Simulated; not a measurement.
input.yaml

```yaml
crystal:
  periodic: [false, false, false]
  atoms:
    - { symbol: Na, position_ang: [1.23072, -0.135693, 1.506866] }
    - { symbol: C, position_ang: [-0.194303, -0.387737, -0.24743] }
    - { symbol: S, position_ang: [-0.18479, 1.281118, -0.195965] }
    - { symbol: H, position_ang: [-0.851617, -0.757678, -1.063472] }
basis:
  gaussian: { orbitals: def2-SVP }
hamiltonian:
  xc: pbe0
  dispersion: d4
md:
  timestep: 0.5
  n_steps: 100
  ensemble: nve
  temperature: 500.0
  initial_velocities: maxwell_boltzmann
  seed: 170884
scf:
  lower_state_search: "off"
```

Run as:

```bash
$ dft run input.yaml --threads 1 --pin off --max-ram 2048MiB --backend cpu --events-out ev --progress --plain --runs-dir out
```

Hardware: 1 thread of Arm Neoverse V1, on a shared host.

Q: Roughly how long does this run take, and how much memory?

A: 97 s, with a peak of 0.089 GiB, for 101 ionic steps.
